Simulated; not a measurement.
Input for the program: R-BLYP/def2-TZVPPD on CH3F (SMILES CF) with ghost functions. Files ending in .json are basis or fitting sets from the Basis Set Exchange.

Input:
```yaml
crystal:
  periodic: [false, false, false]
  atoms:
    - {symbol: C, position_ang: [0.61175992, 0.30547123, 4.16412767]}
    - {symbol: F, position_ang: [-0.68194591, 0.68912258, 3.80351735]}
    - {symbol: H, position_ang: [0.54709909, -0.60190499, 4.76549193]}
    - {symbol: H, position_ang: [1.18362677, 0.12354050, 3.25556873]}
    - {symbol: H, position_ang: [1.06068152, 1.11136812, 4.74563350]}
basis:
  gaussian:
    orbitals: def2-TZVPPD.json
    ghost_atoms:
      - {symbol: C, position_ang: [-0.23193803, 0.52333371, 0.46189493]}
      - {symbol: F, position_ang: [1.06119503, 0.13771344, 0.82245860]}
      - {symbol: H, position_ang: [-0.80462488, 0.70245050, 1.37047248]}
      - {symbol: H, position_ang: [-0.16614723, 1.43274568, -0.13618579]}
      - {symbol: H, position_ang: [-0.68070591, -0.28023883, -0.12286077]}
hamiltonian:
  xc: {name: BLYP}
scf: {lower_state_search: off}
```

The log:

```
WARN dft: RAYON_NUM_THREADS=2 ignored (pool sized by the plan → 2); use --threads N
Functional definition: BLYP
these checks for a lower state are left out or cut short: stability, starts, cluster_reference, orbital_swaps, neighbouring_geometries, increment
integrals: 0.13 GiB planned
1052 factors; their error is unknown
mean field: 1.15 GiB planned
mean field evaluation 1: about -3799.2168 eV, gradient 4.4e1 eV
mean field evaluation 2: about -3795.2247 eV, gradient 6.0e1 eV
mean field evaluation 4: about -3803.4284 eV, gradient 5.2e0 eV
mean field evaluation 8: about -3803.4492 eV, gradient 4.9e-2 eV
mean field evaluation 16: about -3803.4492 eV, gradient 7.1e-6 eV
mean field -3803.44916620 eV, -139.7741787875 hartree, gradient 7.1e-6 eV, S^2 0.000000; 0 other end points of the search recorded, 0 dependent functions left out
reference -3803.44946236 eV, -139.7741896709 hartree; 9, 9 occupied and 247, 247 virtual orbitals, 1052 factors
Total energy: -3803.44946236 eV, -139.7741896709 hartree
Checks for a lower state left out: stability, starts, cluster_reference, orbital_swaps, neighbouring_geometries, increment
```

The calculation finished and met its thresholds.

Cost: very roughly 2.8 core-seconds.
